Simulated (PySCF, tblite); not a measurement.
# C₃H₃BrF₃N, a complex of two parts: NMR shifts, interaction energy, spin-spin couplings and core binding energies, part 3 of 3

tblite 0.8.0 and PySCF 2.14.0. Atoms count from 0, parts from 1. The steps go on from the part before.

## Step 7: Spin-spin couplings: B3LYP/pcSseg-1+pcJ-1

Job settings and geometry (Å):

```
{"job": {"kind": "j", "xc": "B3LYP", "basis": "pcJ-1"}, "charge": 0, "multiplicity": 1, "parts": [{"atoms": "0-4", "charge": 0, "multiplicity": 1}, {"atoms": "5-10", "charge": 0, "multiplicity": 1}]}
F     -0.510568    -0.710778     1.002429
C      0.143334    -0.045818     0.076874
F     -0.217842    -0.483332    -1.116754
F     -0.161000     1.239784     0.167875
Br     2.048460    -0.281247     0.312971
C     -2.939780     2.115845    -2.093425
C     -3.208510     1.066848    -1.125280
N     -3.411804     0.231282    -0.352634
H     -3.881816     2.494903    -2.511799
H     -2.405922     2.945167    -1.610505
H     -2.320127     1.723856    -2.910947
```

Method: B3LYP/pcJ-1 Br:pcSseg-1 indirect spin-spin coupling, non-relativistic, gas phase.

The log of the run:

```text
coarse grid: 51312 points
cycle   1  E = -3044.0954360907  dE = -1.284e-01  |g| = 1.262e+00  |ddm| = 2.920e+00
cycle   2  E = -3043.6508802271  dE =  4.446e-01  |g| = 1.973e+00  |ddm| = 1.617e+00
cycle   3  E = -3044.2778382399  dE = -6.270e-01  |g| = 3.970e-01  |ddm| = 1.210e+00
cycle   4  E = -3044.2943662151  dE = -1.653e-02  |g| = 2.572e-01  |ddm| = 3.391e-01
cycle   5  E = -3044.3076174106  dE = -1.325e-02  |g| = 4.535e-02  |ddm| = 1.662e-01
cycle   6  E = -3044.3079066807  dE = -2.893e-04  |g| = 7.096e-03  |ddm| = 2.993e-02
cycle   7  E = -3044.3079147239  dE = -8.043e-06  |g| = 2.685e-03  |ddm| = 8.427e-03
final grid: 108624 points
cycle   8  E = -3044.3078826374  dE =  1.387e-06  |g| = 3.758e-03  |ddm| = 5.328e-03
cycle   9  E = -3044.3078794500  dE =  3.187e-06  |g| = 5.503e-03  |ddm| = 7.566e-03
cycle  10  E = -3044.3078855213  dE = -6.071e-06  |g| = 3.829e-04  |ddm| = 4.475e-03
cycle  11  E = -3044.3078855399  dE = -1.861e-08  |g| = 8.939e-05  |ddm| = 1.958e-04
cycle  12  E = -3044.3078855410  dE = -1.159e-09  |g| = 3.040e-05  |ddm| = 6.120e-05
cycle  13  E = -3044.3078855412  dE = -1.910e-10  |g| = 2.601e-06  |ddm| = 1.774e-05
converged SCF energy = -3044.3078855412

Indirect spin-spin couplings (Hz)
  i      j    bonds     total        FC       PSO       DSO        SD
  0 F    1 C    1   -420.888  -376.976   -49.150     1.805     3.433
  0 F    2 F    2    -27.728    18.621   -84.365     0.124    37.891
  0 F    3 F    2    -25.771    18.735   -83.154     0.144    38.505
  0 F    6 C   99      0.241     0.281    -0.159     0.033     0.085
  0 F    7 N   99     -1.934    -1.978     0.114    -0.113     0.043
  0 F    8 H   99      0.184     0.178     0.680    -0.658    -0.016
  1 C    2 F    1   -413.304  -373.289   -46.002     1.819     4.167
  1 C    3 F    1   -409.989  -371.433   -44.817     1.823     4.438
  2 F    3 F    2    -34.133    14.103   -87.103     0.208    38.659
  2 F    5 C   99      0.164     0.181    -0.146     0.134    -0.004
  2 F    6 C   99      0.196     0.249    -0.380     0.257     0.070
  2 F    7 N   99     -0.708    -0.804     0.240    -0.081    -0.063
  3 F    5 C   99      0.613     0.645    -0.214     0.186    -0.005
  3 F    6 C   99      0.330     0.428    -0.393     0.290     0.004
  3 F    7 N   99     -0.298    -0.370     0.233    -0.062    -0.099
  3 F    9 H   99      0.383     0.180    -1.205     1.406     0.002
  5 C    6 C    1     68.606    69.697    -1.701     0.204     0.407
  5 C    7 N    2      3.403     3.028     0.407     0.071    -0.103
  5 C    8 H    1    141.652   139.853     1.076     0.564     0.159
  5 C    9 H    1    142.239   140.443     1.038     0.598     0.160
  5 C   10 H    1    142.136   140.337     1.042     0.598     0.160
  6 C    7 N    1    -19.589   -12.515    -0.312    -0.009    -6.752
  6 C    8 H    2     -9.725    -9.848     0.082    -0.113     0.153
  6 C    9 H    2     -9.827    -9.953     0.055    -0.078     0.149
  6 C   10 H    2     -9.799    -9.925     0.055    -0.079     0.149
  7 N    8 H    3     -1.654    -1.507    -0.391     0.205     0.039
  7 N    9 H    3     -1.690    -1.547    -0.373     0.195     0.035
  7 N   10 H    3     -1.690    -1.548    -0.373     0.195     0.035
  8 H    9 H    2    -17.672   -17.745     2.806    -2.733         -
  8 H   10 H    2    -17.688   -17.761     2.806    -2.733         -

== part 1 alone, relaxed ==
coarse grid: 28416 points
cycle   1  E = -2911.3738163605  dE = -3.411e-01  |g| = 1.192e+00  |ddm| = 2.086e+00
cycle   2  E = -2911.0970461340  dE =  2.768e-01  |g| = 1.720e+00  |ddm| = 1.209e+00
cycle   3  E = -2911.5375533434  dE = -4.405e-01  |g| = 2.040e-01  |ddm| = 8.441e-01
cycle   4  E = -2911.5423556727  dE = -4.802e-03  |g| = 6.076e-02  |ddm| = 1.274e-01
cycle   5  E = -2911.5427182454  dE = -3.626e-04  |g| = 1.364e-02  |ddm| = 5.227e-02
cycle   6  E = -2911.5427522415  dE = -3.400e-05  |g| = 2.792e-03  |ddm| = 1.431e-02
cycle   7  E = -2911.5427537572  dE = -1.516e-06  |g| = 4.480e-04  |ddm| = 2.356e-03
final grid: 59096 points
cycle   8  E = -2911.5427642033  dE = -2.155e-08  |g| = 4.505e-04  |ddm| = 9.561e-04
cycle   9  E = -2911.5427641970  dE =  6.268e-09  |g| = 4.961e-04  |ddm| = 7.505e-04
cycle  10  E = -2911.5427642358  dE = -3.881e-08  |g| = 9.390e-05  |ddm| = 3.567e-04
cycle  11  E = -2911.5427642372  dE = -1.387e-09  |g| = 9.177e-06  |ddm| = 5.954e-05
cycle  12  E = -2911.5427642373  dE = -1.728e-11  |g| = 8.529e-07  |ddm| = 8.586e-06
converged SCF energy = -2911.5427642373

Indirect spin-spin couplings (Hz)
  i      j    bonds     total        FC       PSO       DSO        SD
  0 F    1 C    1   -414.070  -373.923   -46.126     1.755     4.223
  0 F    2 F    2    -27.613    19.068   -85.639    -0.044    39.001
  0 F    3 F    2    -27.834    18.993   -85.783    -0.044    38.999
  1 C    2 F    1   -413.992  -373.850   -46.122     1.756     4.225
  1 C    3 F    1   -413.992  -373.846   -46.125     1.755     4.223
  2 F    3 F    2    -27.381    19.146   -85.499    -0.044    39.015

== part 2 alone, relaxed ==
coarse grid: 5096 points
cycle   1  E = -132.6941759449  dE =  2.038e-01  |g| = 4.311e-01  |ddm| = 2.004e+00
cycle   2  E = -132.5179288660  dE =  1.762e-01  |g| = 9.957e-01  |ddm| = 1.105e+00
cycle   3  E = -132.7380006619  dE = -2.201e-01  |g| = 9.762e-02  |ddm| = 7.448e-01
cycle   4  E = -132.7400998980  dE = -2.099e-03  |g| = 3.190e-02  |ddm| = 8.201e-02
cycle   5  E = -132.7403320385  dE = -2.321e-04  |g| = 5.388e-03  |ddm| = 2.326e-02
cycle   6  E = -132.7403386838  dE = -6.645e-06  |g| = 9.851e-04  |ddm| = 4.622e-03
final grid: 49528 points
cycle   7  E = -132.7639440666  dE = -4.051e-05  |g| = 3.944e-03  |ddm| = 8.406e-03
cycle   8  E = -132.7639433487  dE =  7.178e-07  |g| = 4.221e-03  |ddm| = 4.974e-03
cycle   9  E = -132.7639475076  dE = -4.159e-06  |g| = 2.640e-04  |ddm| = 2.519e-03
cycle  10  E = -132.7639474866  dE =  2.104e-08  |g| = 4.201e-04  |ddm| = 4.526e-04
cycle  11  E = -132.7639475228  dE = -3.618e-08  |g| = 5.781e-05  |ddm| = 2.698e-04
cycle  12  E = -132.7639475235  dE = -7.711e-10  |g| = 8.257e-06  |ddm| = 4.304e-05
converged SCF energy = -132.7639475235

Indirect spin-spin couplings (Hz)
  i      j    bonds     total        FC       PSO       DSO        SD
  0 C    1 C    1     68.861    69.925    -1.654     0.177     0.412
  0 C    2 N    2      3.407     3.030     0.400     0.080    -0.103
  0 C    3 H    1    141.829   140.047     1.115     0.508     0.159
  0 C    4 H    1    141.823   140.040     1.115     0.508     0.159
  0 C    5 H    1    141.823   140.040     1.115     0.508     0.159
  1 C    2 N    1    -19.585   -12.506    -0.331     0.006    -6.754
  1 C    3 H    2     -9.753    -9.857     0.138    -0.182     0.148
  1 C    4 H    2     -9.759    -9.863     0.138    -0.182     0.148
  1 C    5 H    2     -9.758    -9.863     0.138    -0.182     0.148
  2 N    3 H    3     -1.675    -1.539    -0.402     0.229     0.036
  2 N    4 H    3     -1.678    -1.541    -0.402     0.229     0.036
  2 N    5 H    3     -1.678    -1.541    -0.402     0.229     0.036
  3 H    4 H    2    -17.606   -17.846     2.959    -2.947     0.228
  3 H    5 H    2    -17.606   -17.847     2.959    -2.947     0.228
```

Run time: 59 s. Hardware: 1 thread of AMD EPYC 9R45, shared host; peak memory 1.2 GiB.

A choice of the couplings up to four bonds, sorted by the number of bonds; isotopes 13C, 19F, 1H, 15N:

| pair | bonds | J (Hz) | Fermi contact (Hz) |
| --- | --- | --- | --- |
| F0–C1 | 1 | -420.9 | -377.0 |
| C1–F2 | 1 | -413.3 | -373.3 |
| C1–F3 | 1 | -410.0 | -371.4 |
| C5–H9 | 1 | 142.2 | 140.4 |
| C5–H10 | 1 | 142.1 | 140.3 |
| C5–H8 | 1 | 141.7 | 139.9 |
| C5–C6 | 1 | 68.6 | 69.7 |
| C6–N7 | 1 | -19.6 | -12.5 |
| F2–F3 | 2 | -34.1 | 14.1 |
| F0–F2 | 2 | -27.7 | 18.6 |
| F0–F3 | 2 | -25.8 | 18.7 |
| H8–H10 | 2 | -17.7 | -17.8 |
| H8–H9 | 2 | -17.7 | -17.7 |
| C6–H9 | 2 | -9.8 | -10.0 |
| C6–H10 | 2 | -9.8 | -9.9 |
| C6–H8 | 2 | -9.7 | -9.8 |
| C5–N7 | 2 | 3.4 | 3.0 |
| N7–H9 | 3 | -1.7 | -1.5 |
| N7–H10 | 3 | -1.7 | -1.5 |
| N7–H8 | 3 | -1.7 | -1.5 |

The spin-dipole term was solved for some atoms only; pairs without it lack that part.

The response was solved for the nuclei of C, F, H, N alone, so couplings that need other nuclei can be missing.

Quadrupole couplings from the field gradients of the same density:

| atom | isotope | eQq/h (MHz) | η |
| --- | --- | --- | --- |
| Br4 | 79Br | 627.3 | 0.00 |
| N7 | 14N | -4.484 | 0.00 |

What binding changes (parts relaxed alone, same level, their own basis):

| pair | alone (Hz) | in the cluster | change (Hz) |
| --- | --- | --- | --- |
| F0–C1 | -414.1 | -420.9 | -6.8 |
| F2–F3 | -27.4 | -34.1 | -6.8 |
| C1–F3 | -414.0 | -410.0 | +4.0 |
| F0–F3 | -27.8 | -25.8 | +2.1 |
| C1–F2 | -414.0 | -413.3 | +0.7 |
| C5–H9 | 141.8 | 142.2 | +0.4 |

## Step 8: Core-electron binding energies: SCAN, X2C

The job, as its differences from that of step 7:

```diff
@@ -1,2 +1,2 @@
-{"job": {"kind": "j", "xc": "B3LYP", "basis": "pcJ-1"}, "charge": 0, "multiplicity": 1, "parts": [{"atoms": "0-4", "charge": 0, "multiplicity": 1}, {"atoms": "5-10", "charge": 0, "multiplicity": 1}]}
+{"job": {"kind": "xps", "holes": 3}, "charge": 0, "multiplicity": 1, "parts": [{"atoms": "0-4", "charge": 0, "multiplicity": 1}, {"atoms": "5-10", "charge": 0, "multiplicity": 1}]}
 F     -0.510568    -0.710778     1.002429
```

Level: delta-SCF UKS SCAN, pcX-2 on the ionised atom, pcseg-1 elsewhere, spin-free X2C.

The log of the run:

```text
ground state, core basis on atom 1 (C), 171 functions
  cycle   1  E = -3068.98604153  |g| = 9.20e-01
  cycle   2  E = -3068.49032758  |g| = 1.87e+00
  cycle   3  E = -3069.12639964  |g| = 2.98e-01
  cycle   4  E = -3069.14288690  |g| = 1.38e-01
  cycle   5  E = -3069.14678099  |g| = 3.43e-02
  cycle   6  E = -3069.14704825  |g| = 1.04e-02
  cycle   7  E = -3069.14706201  |g| = 5.43e-03
  cycle   8  E = -3069.14707000  |g| = 1.02e-03
  cycle   9  E = -3069.14706718  |g| = 2.97e-04
  E(ground) = -3069.28784426 Eh
hole in C 1s of atom 1
  cycle   1  E = -3057.59270550  |g| = 1.51e+00
  cycle   2  E = -3042.79693171  |g| = 4.25e+00
  cycle   3  E = -3050.15505280  |g| = 2.38e+00
  cycle   4  E = -3056.46584098  |g| = 1.16e+00
  cycle   5  E = -3057.99567086  |g| = 5.73e-01
  cycle   6  E = -3058.08282072  |g| = 3.23e-01
  cycle   7  E = -3058.09403802  |g| = 2.83e-01
  cycle   8  E = -3058.11864248  |g| = 1.71e-01
  cycle   9  E = -3058.13235767  |g| = 7.82e-02
  cycle  10  E = -3058.13555262  |g| = 2.95e-02
  cycle  11  E = -3058.13586837  |g| = 6.52e-03
  cycle  12  E = -3058.13587825  |g| = 2.75e-03
  cycle  13  E = -3058.13587945  |g| = 1.16e-03
  cycle  14  E = -3058.13588057  |g| = 2.53e-04
  E(ion) = -3058.27746910 Eh   <S^2> = 0.7773   hole on atom = 1.000   binding energy = 299.608 eV
ground state, core basis on atom 3 (F), 171 functions
  cycle   1  E = -3069.17336207  |g| = 1.19e-01
  cycle   2  E = -3069.17287027  |g| = 7.29e-02
  cycle   3  E = -3069.17298850  |g| = 6.78e-02
  cycle   4  E = -3069.17360896  |g| = 3.19e-03
  cycle   5  E = -3069.17361209  |g| = 1.53e-03
  cycle   6  E = -3069.17361179  |g| = 6.63e-04
  cycle   7  E = -3069.17361237  |g| = 8.30e-05
  E(ground) = -3069.31818712 Eh
hole in F 1s of atom 3
  cycle   1  E = -3042.75167484  |g| = 2.58e+00
  cycle   2  E = -3041.79786246  |g| = 2.47e+00
  cycle   3  E = -3043.23002731  |g| = 9.18e-01
  cycle   4  E = -3043.52464023  |g| = 5.15e-01
  cycle   5  E = -3043.60368934  |g| = 2.69e-01
  cycle   6  E = -3043.63074389  |g| = 1.23e-01
  cycle   7  E = -3043.63752887  |g| = 2.28e-02
  cycle   8  E = -3043.63776769  |g| = 6.73e-03
  cycle   9  E = -3043.63778695  |g| = 4.05e-03
  cycle  10  E = -3043.63779472  |g| = 7.81e-04
  cycle  11  E = -3043.63779348  |g| = 4.07e-04
  E(ion) = -3043.78828126 Eh   <S^2> = 0.7573   hole on atom = 1.000   binding energy = 694.704 eV
ground state, core basis on atom 6 (C), 171 functions
  cycle   1  E = -3069.13190017  |g| = 1.07e-01
  cycle   2  E = -3069.12923716  |g| = 1.56e-01
  cycle   3  E = -3069.13294814  |g| = 3.00e-02
  cycle   4  E = -3069.13286725  |g| = 3.46e-02
  cycle   5  E = -3069.13313896  |g| = 3.75e-03
  cycle   6  E = -3069.13313950  |g| = 8.26e-04
  cycle   7  E = -3069.13313900  |g| = 1.34e-04
  E(ground) = -3069.27819488 Eh
hole in C 1s of atom 6
  cycle   1  E = -3057.84773527  |g| = 1.50e+00
  cycle   2  E = -3051.26000763  |g| = 2.69e+00
  cycle   3  E = -3054.14424919  |g| = 1.77e+00
  cycle   4  E = -3057.86986411  |g| = 1.06e+00
  cycle   5  E = -3058.37517797  |g| = 1.34e-01
  cycle   6  E = -3057.03903481  |g| = 9.53e-01
  cycle   7  E = -3058.37695205  |g| = 1.15e-01
  cycle   8  E = -3058.38239799  |g| = 3.82e-02
  cycle   9  E = -3058.38302008  |g| = 1.17e-02
  cycle  10  E = -3058.38313901  |g| = 8.11e-03
  cycle  11  E = -3058.38323714  |g| = 4.77e-03
  cycle  12  E = -3058.38328302  |g| = 3.00e-03
  cycle  13  E = -3058.38329577  |g| = 1.99e-03
  cycle  14  E = -3058.38329814  |g| = 7.67e-04
  cycle  15  E = -3058.38329931  |g| = 6.31e-04
  cycle  16  E = -3058.38329970  |g| = 3.97e-04
  E(ion) = -3058.52530762 Eh   <S^2> = 0.8274   hole on atom = 1.000   binding energy = 292.601 eV

== part 1 alone, relaxed ==
ground state, core basis on atom 1 (C), 114 functions
  cycle   1  E = -2936.31052007  |g| = 8.31e-01
  cycle   2  E = -2935.98649115  |g| = 1.63e+00
  cycle   3  E = -2936.43089748  |g| = 5.81e-02
  cycle   4  E = -2936.43099002  |g| = 3.46e-02
  cycle   5  E = -2936.43122388  |g| = 1.95e-02
  cycle   6  E = -2936.43131024  |g| = 3.92e-03
  cycle   7  E = -2936.43131089  |g| = 2.00e-04
  E(ground) = -2936.56559974 Eh
hole in C 1s of atom 1
  cycle   1  E = -2924.87267948  |g| = 1.50e+00
  cycle   2  E = -2919.45914795  |g| = 3.52e+00
  cycle   3  E = -2924.97800164  |g| = 8.67e-01
  cycle   4  E = -2925.28939071  |g| = 5.73e-01
  cycle   5  E = -2925.40582219  |g| = 1.41e-01
  cycle   6  E = -2925.41379155  |g| = 2.26e-02
  cycle   7  E = -2925.41393670  |g| = 9.21e-03
  cycle   8  E = -2925.41397903  |g| = 5.34e-03
  cycle   9  E = -2925.41398993  |g| = 2.54e-03
  cycle  10  E = -2925.41399299  |g| = 1.10e-03
  cycle  11  E = -2925.41399647  |g| = 2.32e-04
  E(ion) = -2925.54813111 Eh   <S^2> = 0.7756   hole on atom = 1.000   binding energy = 299.801 eV
ground state, core basis on atom 3 (F), 114 functions
  cycle   1  E = -2936.45889418  |g| = 1.18e-01
  cycle   2  E = -2936.45849236  |g| = 6.68e-02
  cycle   3  E = -2936.45849491  |g| = 6.71e-02
  cycle   4  E = -2936.45909730  |g| = 2.61e-03
  cycle   5  E = -2936.45909554  |g| = 1.18e-03
  cycle   6  E = -2936.45909665  |g| = 7.46e-05
  E(ground) = -2936.59641167 Eh
hole in F 1s of atom 3
  cycle   1  E = -2910.03217697  |g| = 2.58e+00
  cycle   2  E = -2909.54617562  |g| = 2.35e+00
  cycle   3  E = -2910.67331026  |g| = 7.16e-01
  cycle   4  E = -2910.81177270  |g| = 4.98e-01
  cycle   5  E = -2910.91455850  |g| = 4.95e-02
  cycle   6  E = -2910.91502688  |g| = 2.98e-02
  cycle   7  E = -2910.91538285  |g| = 9.53e-03
  cycle   8  E = -2910.91542607  |g| = 1.42e-03
  cycle   9  E = -2910.91542599  |g| = 3.76e-04
  E(ion) = -2911.05882357 Eh   <S^2> = 0.7574   hole on atom = 1.000   binding energy = 694.913 eV

== part 2 alone, relaxed ==
ground state, core basis on atom 1 (C), 88 functions
  cycle   1  E = -132.69561025  |g| = 4.24e-01
  cycle   2  E = -132.50731918  |g| = 9.67e-01
  cycle   3  E = -132.73070949  |g| = 1.98e-01
  cycle   4  E = -132.74021071  |g| = 2.05e-02
  cycle   5  E = -132.74030470  |g| = 7.34e-03
  cycle   6  E = -132.74031604  |g| = 2.30e-03
  cycle   7  E = -132.74031778  |g| = 5.30e-04
  cycle   8  E = -132.74031647  |g| = 2.84e-05
  E(ground) = -132.74693164 Eh
hole in C 1s of atom 1
  cycle   1  E = -121.45559712  |g| = 1.50e+00
  cycle   2  E = -120.43068403  |g| = 2.02e+00
  cycle   3  E = -121.45427895  |g| = 1.12e+00
  cycle   4  E = -121.94996743  |g| = 2.60e-01
  cycle   5  E = -121.98191394  |g| = 9.46e-02
  cycle   6  E = -121.98701468  |g| = 2.12e-02
  cycle   7  E = -121.98734678  |g| = 8.37e-03
  cycle   8  E = -121.98746211  |g| = 4.72e-03
  cycle   9  E = -121.98754452  |g| = 2.33e-03
  cycle  10  E = -121.98756864  |g| = 4.99e-04
  cycle  11  E = -121.98756922  |g| = 9.55e-05
  E(ion) = -121.99193893 Eh   <S^2> = 0.8215   hole on atom = 1.000   binding energy = 292.658 eV
```

It took 17 s on 1 thread of AMD EPYC 9R45, shared host; peak memory 0.69 GiB.

The holes in one table. −ε is the ground-state orbital energy:

| hole | stands for | environment | ΔSCF (eV) | −ε (eV) | ⟨S²⟩ |
| --- | --- | --- | --- | --- | --- |
| C1s on C1 | C1 | carbon bonded to Br, 3 F | 299.61 | 282.0 | 0.777 |
| F1s on F3 | F3 | fluorine bonded to C | 694.70 | 668.6 | 0.757 |
| C1s on C6 | C6 | carbon bonded to C, N | 292.60 | 274.7 | 0.827 |

Against the parts alone, each relaxed by itself:

| hole | alone (eV) | in the cluster | change (eV) |
| --- | --- | --- | --- |
| C1s on C1 | 299.80 | 299.61 | -0.19 |
| F1s on F3 | 694.91 | 694.70 | -0.21 |
| C1s on C6 | 292.66 | 292.60 | -0.06 |

## Step 9: Side by side

Energies in kcal/mol, with wall time:

| run | counterpoise | BSSE | electrostatic | Pauli | orbital | dispersion | time |
| --- | --- | --- | --- | --- | --- | --- | --- |
| wB97M-D3(BJ)/def2-SVPD | -1.19 | 0.86 | -1.05 | 1.05 | -0.90 | -1.14 | 36 s |
| PBE0-D3(BJ)/def2-SVPD | -1.30 | 0.84 | -0.95 | 0.81 | -0.96 | -1.05 | 20 s |

## Step 10: Summary of results

This closing draws on all 3 parts.

```
                                                    quantity                                                                                    value
                                   binding energy (GFN2-xTB)                                                                           -2.26 kcal/mol
                                                 point group                                                                                       C1
                        rotational constants (main isotopes)                                                                     3.40, 0.55, 0.52 GHz
                       shieldings of C, H, F (PBE0/pcSseg-1)  C1 43.8, C6 63.1, C5 182.9, H9 29.5, H10 29.5, H8 29.5, F0 193.3, F2 194.8 ppm and more
                             largest proton shift on binding                                                                            H8, -0.04 ppm
   interaction energy, counterpoise (wB97M-D3(BJ)/def2-SVPD)                                                                           -1.19 kcal/mol
                                         superposition error                                                                            0.86 kcal/mol
                           binding energy (with deformation)                                                                           -1.11 kcal/mol
        largest coupling of the table (B3LYP/pcSseg-1+pcJ-1)                                                                 1J(F,C) F0–C1, -420.9 Hz
C1s binding energies, SCAN/pcX-2 (standing for 2 of 3 atoms)                                                                  C1 299.61, C6 292.60 eV
F1s binding energies, SCAN/pcX-2 (standing for 1 of 3 atoms)                                                                             F3 694.70 eV
 range of the interaction energy over the runs of this table                                                                  -1.30 to -1.19 kcal/mol
```

What this shows: In the structure that the search hands on, at its xTB geometry, the leading contact, judged by the atoms' radii, is F3···C6 (inside the van der Waals sum, 3.07 Å). A later relaxation moves these distances. Over 4 steps the energy fell by 0.095 eV; of the close pairs, C6–N7 changed most, 1.133 to 1.156 Å. At PBE0/pcSseg-1: The widest tensor belongs to Br4: span 1900 ppm, with a paramagnetic part of -1399 ppm. On binding (GIAO PBE0/pcSseg-1 NMR shielding, non-relativistic, gas phase), H8 moves most among the protons, 0.04 ppm upfield. The attractive terms split as dispersion 37 %, electrostatic 34 %, orbital 29 %, against 1.05 kcal/mol of Pauli repulsion. The terms sum to the uncorrected energy, so the orbital term holds the superposition error. Density functionals describe couplings to fluorine poorly, F–F couplings above all, so those rows are rough. The C1s levels kept as sound span 7.01 eV, from C6 (carbon bonded to C, N) up to C1 (carbon bonded to Br, 3 F). Only 2 of the 3 C atoms are covered by sound results. The interaction energy runs from -1.30 (PBE0-D3(BJ)/def2-SVPD) to -1.19 kcal/mol (wB97M-D3(BJ)/def2-SVPD). Spin-orbit coupling is left out, which matters for shieldings and couplings at and beside the heavy atoms.
